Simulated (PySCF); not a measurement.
Species: C5H12P (charge -1).
Bonds: C1–C2, C2–C3, C3–C4, C3–C5, C3–P6. Hydrogens: H7, H8, H9 on C1; H10, H11 on C2; H12, H13, H14 on C4; H15, H16, H17 on C5; H18 on P6.

The same species was optimised twice, with GFN2-xTB and with PBE0-D3(BJ)/def2-SVP (PySCF), and the same property calculations (PySCF, gas phase) were run on both structures.

```
     coordinate  GFN2-xTB  PBE0-D3(BJ)/def2-SVP  change
      C3–P6 (Å)     1.900                 1.917  +0.017
      C2–C3 (Å)     1.538                 1.545  +0.007
      C3–C5 (Å)     1.527                 1.530  +0.003
      C1–C2 (Å)     1.521                 1.520  -0.001
      C3–C4 (Å)     1.531                 1.530  -0.001
   C1–C2–C3 (°)     113.7                 115.5    +1.8
   C2–C3–P6 (°)     112.0                 113.3    +1.3
   C5–C3–P6 (°)     107.9                 107.0    -0.9
   C4–C3–P6 (°)     110.3                 110.9    +0.6
   C2–C3–C5 (°)     110.4                 109.9    -0.5
   C2–C3–C4 (°)     107.8                 107.4    -0.4
   C4–C3–C5 (°)     108.4                 108.2    -0.2
C1–C2–C3–C4 (°)       179                   179       0
```

Rotational constants: A = 2950, B = 2417, C = 1913 MHz (GFN2-xTB) against A = 2926, B = 2355, C = 1871 MHz (PBE0-D3(BJ)/def2-SVP). Point groups within 0.08 Å: C1 and C1.

On the GFN2-xTB structure: HOMO (eV) 1.15 [PBE0/pcSseg-1]; LUMO (eV) 5.27 [PBE0/pcSseg-1]; GIAO shielding of C1 (ppm) 171.5 [PBE0/pcSseg-1]; GIAO shielding of C2 (ppm) 140.7 [PBE0/pcSseg-1]; GIAO shielding of C3 (ppm) 151.3 [PBE0/pcSseg-1]; GIAO shielding of C4/C5 (mean) (ppm) 147.4 [PBE0/pcSseg-1]; GIAO shielding of P6 (ppm) 458.3 [PBE0/pcSseg-1].

Task: What do these properties become on the PBE0-D3(BJ)/def2-SVP structure?

Result: 
```
                                    property          level  on GFN2-xTB  on PBE0-D3(BJ)/def2-SVP  change
                                   HOMO (eV)  PBE0/pcSseg-1         1.15                     1.07   -0.08
                                   LUMO (eV)  PBE0/pcSseg-1         5.27                     5.20   -0.07
energy, GFN2-xTB geometry as zero (kcal/mol)  PBE0/pcSseg-1          0.0                     -2.6    -2.6
                  GIAO shielding of C1 (ppm)  PBE0/pcSseg-1        171.5                    169.0    -2.5
                  GIAO shielding of C2 (ppm)  PBE0/pcSseg-1        140.7                    138.9    -1.8
                  GIAO shielding of C3 (ppm)  PBE0/pcSseg-1        151.3                    149.2    -2.1
        GIAO shielding of C4/C5 (mean) (ppm)  PBE0/pcSseg-1        147.4                    145.3    -2.1
                  GIAO shielding of P6 (ppm)  PBE0/pcSseg-1        458.3                    420.0   -38.3
```

The heavy atoms differ by 0.025 Å rms after alignment. Among bonds between heavy atoms C3–P6 changes most (+0.017 Å). Changes are differences of the printed values. Neither structure is proved a minimum here. Isolated species at its PBE0-D3(BJ)/def2-SVP geometry (one conformer only).

Conformer computed: `[CH3:1][CH2:2][C:3]([CH3:4])([CH3:5])[PH-:6]`: C1–C2–C3–C4 179°, H–P6–C3–C2 -62°.

Wall-clock times with 18 atoms in the input: PBE0/pcSseg-1 NMR shielding (2 runs), 38 to 99 s each; PBE0-D3(BJ)/def2-SVP geometry optimisation, 1.9 min. They ran on one thread of Arm Neoverse N1 (where recorded). Each time covers all that its run computed. Some hosts were shared with other jobs, which can slow a run.
